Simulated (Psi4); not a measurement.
# B3LYP/def2-SVPD (density fitting, sweep point 6) run of CHCl2F (dichlorofluoromethane)

We compute the energy of CHCl2F (dichlorofluoromethane). 

The results are computed with Psi4 1.11.

2 further runs of the same task are left out: 2 set aside as unsound or not needed.

## Step 1: Starting point

The species is CHCl2F (5 atoms), meant as a singlet with charge 0. As SMILES, `FC(Cl)Cl`. Geometry: relaxed at PBE0-D4/def2-TZVP.

Bond lengths: F1–C2 1.340 Å, C2–Cl3 1.759 Å, C2–Cl4 1.759 Å, C2–H5 1.088 Å. Angles: F1–C2–Cl3 109.4°, F1–C2–Cl4 109.4°, Cl3–C2–Cl4 111.6°, F1–C2–H5 109.7°, Cl3–C2–H5 108.4°, Cl4–C2–H5 108.4°.

## Step 2: A single-point energy at B3LYP/def2-SVPD (density fitting, sweep point 6)

Contents of job.inp:

```
memory 1600 MB

molecule {
  0 1
  F     -0.590600     0.132500     1.230400
  C      0.006400     0.099400     0.030700
  Cl     1.459900    -0.886800     0.126900
  Cl    -1.120400    -0.525200    -1.167100
  H      0.294600     1.106400    -0.262500
  units angstrom
  symmetry c1
}

set {
  basis def2-SVPD
  scf_type df
  guess sap
}

energy('b3lyp')
```

Command:

```
$ psi4 -i job.inp -o job.out -n 1
```

job.out:

```text
[...]
  Running in c1 symmetry.
[...]
  Nuclear repulsion =  211.954260524294256
[...]
  Multiplicity = 1
[...]
  Nalpha       = 25
  Nbeta        = 25
[...]
    Number of basis functions: 105
[...]
   @DF-RKS iter   1: -1056.82876040827114   -1.05683e+03   1.80586e-02 DIIS/ADIIS
[...]
   @DF-RKS iter  10: -1058.59186917363604   -7.19660e-09   2.50497e-07 DIIS
[...]
    Orbital Energies [Eh]
    ---------------------
    Doubly Occupied:
       1A   -101.547679     2A   -101.547622     3A    -24.748591
       4A    -10.399171     5A     -9.499162     6A     -9.499120
       7A     -7.268567     8A     -7.268551     9A     -7.258205
      10A     -7.258201    11A     -7.258025    12A     -7.258005
      13A     -1.262939    14A     -0.924981    15A     -0.859052
      16A     -0.686522    17A     -0.584537    18A     -0.545323
      19A     -0.539318    20A     -0.430428    21A     -0.425906
      22A     -0.368313    23A     -0.346367    24A     -0.343413
      25A     -0.330566
[...]
  @DF-RKS Final Energy: -1058.59186917363604
   => Energetics <=
    Nuclear Repulsion Energy =            211.9542605242942557
    One-Electron Energy =               -1882.4452214106051997
    Two-Electron Energy =                 670.5020846607278600
    DFT Exchange-Correlation Energy =     -58.6029929480530072
    Empirical Dispersion Energy =           0.0000000000000000
    VV10 Nonlocal Energy =                  0.0000000000000000
    Total Energy =                      -1058.5918691736360415
[...]
 Multipole Moments:
 ------------------------------------------------------------------------------------
     Multipole            Electronic (a.u.)      Nuclear  (a.u.)        Total (a.u.)
 ------------------------------------------------------------------------------------
 L = 1.  Multiply by 2.5417464519 to convert [e a0] to [Debye]
 Dipole X            :         -0.3777936            0.5410048            0.1632112
 Dipole Y            :         -0.9780155            1.4021284            0.4241129
 Dipole Z            :          0.4799583           -0.6868901           -0.2069318
 Magnitude           :                                                    0.4993300
[...]
```

Wall time 4.8 s (1 thread of Intel Xeon Platinum 8488C (Sapphire Rapids), shared host); peak memory 0.53 GiB.

## Step 3: Summary of results

Level: B3LYP/def2-SVPD (density fitting, sweep point 6).

```
     quantity           value
 total energy  -1058.59187 Eh
dipole moment          1.27 D
  HOMO energy        -9.00 eV
  LUMO energy        -0.81 eV
HOMO–LUMO gap         8.19 eV
```
